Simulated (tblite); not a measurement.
C3H5O2S (charge -1).
Atom-mapped SMILES: `[CH2:1]=[C:2]([O-:3])[S@:4]([CH3:5])=[O:6]` (hydrogens: H7, H8 on C1; H9, H10, H11 on C5)
Bond orders are those of one Lewis drawing.

Computed with GFN2-xTB (tblite), gas phase: Langevin dynamics at 300 K from the optimised GFN2-xTB geometry, time step 0.5 fs, friction 0.01 fs⁻¹, 2000 steps. Over the second half of the run the saved frames average 328 K.

The optimised geometry, where the run starts:
```
atom  x, y, z in Å
C1     -1.902    0.193    0.159
C2     -0.795    0.014    0.878
O3     -0.321    0.386    1.956
S4      0.458   -1.188   -0.075
C5      1.672    0.199   -0.279
O6     -0.046   -1.500   -1.452
H7     -2.021   -0.295   -0.791
H8     -2.700    0.835    0.502
H9      1.254    0.917   -0.977
H10     1.792    0.636    0.706
H11     2.614   -0.194   -0.653
```

t = 75 fs, T = 202 K, E(pot) 0.296 eV above the start
```
atom  x, y, z in Å  |  force x, y, z in eV/Å
C1     -2.072   -0.277    0.367   -1.948   0.543   0.110
C2     -0.953   -0.183    1.008    2.231   1.049   0.880
O3     -0.462    0.473    1.944   -0.118  -0.542  -0.238
S4      0.399   -1.171   -0.002    0.362  -0.722  -0.073
C5      1.455    0.284   -0.297    2.201  -0.855   0.640
O6     -0.047   -1.625   -1.367   -0.213   0.147   0.272
H7     -2.225   -0.920   -0.427   -0.046  -0.999  -1.306
H8     -2.928    0.258    0.705   -0.658   0.329   0.281
H9      1.161    0.964   -1.040   -0.898   0.685  -0.822
H10     1.605    0.783    0.666   -0.096  -0.189  -0.263
H11     2.435   -0.164   -0.658   -0.816   0.555   0.519
```

t = 175 fs, T = 237 K, E(pot) 0.362 eV above the start
```
atom  x, y, z in Å  |  force x, y, z in eV/Å
C1     -2.216   -1.064    0.501    1.869   1.060  -0.230
C2     -1.056   -0.412    0.911   -2.405  -1.555  -0.978
O3     -0.782    0.385    1.807    0.433   0.261   0.126
S4      0.370   -1.277   -0.027    0.327  -0.409  -1.540
C5      1.543    0.214   -0.101   -0.246  -0.288   0.371
O6     -0.152   -1.530   -1.451    0.778   0.395   1.439
H7     -2.224   -1.657   -0.432    0.087   0.459   0.946
H8     -3.137   -0.608    0.798   -0.473  -0.088   0.177
H9      1.359    0.658   -1.095    0.356  -0.084   0.765
H10     1.143    0.808    0.756    0.524  -0.153  -0.759
H11     2.609   -0.110    0.076   -1.250   0.402  -0.318
```

t = 400 fs, T = 262 K, E(pot) 0.522 eV above the start
```
atom  x, y, z in Å  |  force x, y, z in eV/Å
C1     -2.192   -1.670    0.724   -0.041  -1.212  -0.063
C2     -1.198   -0.797    0.679    0.484   1.789   0.816
O3     -1.008    0.411    0.874   -0.317  -0.241  -0.120
S4      0.588   -1.697    0.222   -2.002  -1.196   0.084
C5      1.608   -0.286    0.362    2.685   0.444   0.826
O6      0.267   -1.911   -1.216    0.353  -0.359  -0.942
H7     -1.801   -2.666    0.500   -0.977  -0.014   0.130
H8     -3.282   -1.498    0.922    1.440   0.007  -0.327
H9      2.457   -0.303   -0.332   -0.240  -0.276  -0.251
H10     1.158    0.670    0.269   -0.944   0.671   0.135
H11     2.087   -0.416    1.358   -0.442   0.387  -0.288
```

t = 425 fs, T = 375 K, E(pot) 0.582 eV above the start
```
atom  x, y, z in Å  |  force x, y, z in eV/Å
C1     -2.151   -1.730    0.776    0.508   0.698  -0.350
C2     -1.113   -0.829    0.692   -1.806  -0.242   0.266
O3     -1.090    0.411    0.818    0.556  -0.717  -0.052
S4      0.552   -1.795    0.271    0.804   1.166   1.595
C5      1.828   -0.318    0.399   -2.883   0.553  -1.924
O6      0.419   -1.970   -1.171    0.035  -0.422  -1.577
H7     -1.981   -2.792    0.512   -0.274   0.897   0.353
H8     -3.215   -1.341    0.870    1.504  -0.656  -0.127
H9      2.565   -0.403   -0.369    0.006  -0.291  -0.921
H10     1.112    0.550    0.181    1.037  -0.966   0.336
H11     2.368   -0.144    1.254    0.513  -0.021   2.402
```

t = 450 fs, T = 383 K, E(pot) 0.649 eV above the start
```
atom  x, y, z in Å  |  force x, y, z in eV/Å
C1     -2.039   -1.813    0.766    0.550   2.288   0.252
C2     -1.117   -0.834    0.757    0.664   1.767  -0.979
O3     -1.018    0.442    0.767   -0.388  -3.078   0.123
S4      0.549   -1.816    0.282   -0.920  -1.320   0.731
C5      1.706   -0.520    0.491    1.658   2.172   0.369
O6      0.615   -2.157   -1.173   -0.258   0.155  -0.344
H7     -1.901   -2.826    0.884    0.936  -1.621  -0.146
H8     -3.019   -1.517    0.930   -1.950   0.585   0.322
H9      2.352   -0.642   -0.390   -0.052   0.475   0.216
H10     1.271    0.565    0.543    0.400  -1.895  -0.026
H11     2.337   -0.750    1.389   -0.640   0.472  -0.518
```

t = 500 fs, T = 346 K, E(pot) 0.706 eV above the start
```
atom  x, y, z in Å  |  force x, y, z in eV/Å
C1     -2.084   -1.596    0.934    1.020  -2.014  -0.463
C2     -0.915   -0.921    0.643   -3.532  -0.785   0.455
O3     -0.791    0.302    0.661    1.055   1.460  -0.151
S4      0.677   -1.988    0.244   -0.601  -1.768   0.206
C5      1.788   -0.597    0.560    0.977   0.987  -0.845
O6      0.679   -2.491   -1.187    0.124   0.925   0.638
H7     -1.985   -2.712    0.859   -0.170   0.870   0.092
H8     -3.164   -1.320    1.146    1.948   0.444  -0.351
H9      2.518   -0.343   -0.258   -0.858  -0.409   0.564
H10     1.003    0.187    0.636    0.697   0.314   0.234
H11     2.380   -0.749    1.480   -0.660  -0.023  -0.379
```

t = 600 fs, T = 314 K, E(pot) 0.648 eV above the start
```
atom  x, y, z in Å  |  force x, y, z in eV/Å
C1     -1.729   -1.860    0.930   -3.256  -1.939   1.621
C2     -0.773   -1.040    0.684    1.464   1.822  -0.794
O3     -0.705    0.171    0.588    0.770   1.424   0.043
S4      0.869   -2.078    0.241    0.003   0.293  -1.115
C5      2.041   -0.694    0.585   -1.652   2.622  -0.435
O6      0.857   -2.304   -1.256    0.110  -0.008   0.685
H7     -1.480   -2.889    0.873   -0.397  -0.856   0.212
H8     -2.723   -1.546    1.403    1.389  -0.448  -0.939
H9      3.036   -1.016    0.374    0.454   0.080   0.171
H10     1.778    0.360    0.079    0.415  -2.423   0.200
H11     1.771   -0.412    1.601    0.701  -0.568   0.350
```

t = 850 fs, T = 286 K, E(pot) 0.388 eV above the start
```
atom  x, y, z in Å  |  force x, y, z in eV/Å
C1     -1.593   -2.011    0.778    1.069   0.944  -1.020
C2     -0.994   -0.929    0.222   -0.088   0.654   0.525
O3     -1.140    0.312    0.259    0.034  -1.242   0.059
S4      0.648   -1.572   -0.524    0.911  -0.297  -2.036
C5      1.841   -0.461    0.360   -1.828  -0.350   1.556
O6      0.803   -1.139   -1.991   -0.298  -0.386   1.373
H7     -1.365   -3.018    0.551    0.713  -0.491  -0.290
H8     -2.538   -1.898    1.163   -2.018   0.408   1.061
H9      2.461   -0.002   -0.337    1.147   0.387  -0.980
H10     1.135    0.292    0.753    0.543  -0.125   0.217
H11     2.336   -1.046    1.154   -0.185   0.499  -0.464
```

t = 950 fs
```
atom  x, y, z in Å
C1     -1.731   -1.933    0.469
C2     -1.015   -0.876    0.079
O3     -1.044    0.309    0.337
S4      0.546   -1.627   -0.681
C5      1.637   -0.478    0.328
O6      0.758   -1.248   -2.135
H7     -1.379   -2.894    0.214
H8     -2.644   -1.878    1.007
H9      2.610   -0.564   -0.049
H10     1.344    0.577    0.490
H11     1.526   -0.970    1.279
```

Q: Estimate the potential energy and the forces of this last frame.

A: 0.376 eV above the start.

```tsv
atom	Fx (eV/Å)	Fy (eV/Å)	Fz (eV/Å)
C1	-0.176	-0.141	-0.028
C2	-0.318	-0.851	0.676
O3	-0.092	1.713	-0.199
S4	1.172	1.018	-1.216
C5	-1.223	0.024	0.647
O6	-0.220	-0.229	0.737
H7	0.059	-0.893	-0.281
H8	-0.544	0.207	0.301
H9	1.303	-0.038	-0.441
H10	-0.262	-0.678	-0.693
H11	0.301	-0.132	0.496
```

The bond farthest from its length at the start is C2–S4 (1.892 against 1.981 Å), and half the difference of its two atoms' forces along it is +0.62 eV/Å (positive lengthens). The largest atomic force is 1.97 eV/Å.

The cost below is that of the whole dynamics run. The run took 21 s on Intel Xeon at 2.50 GHz, one thread, shared host, and the process peaked at 0.18 GiB of memory.
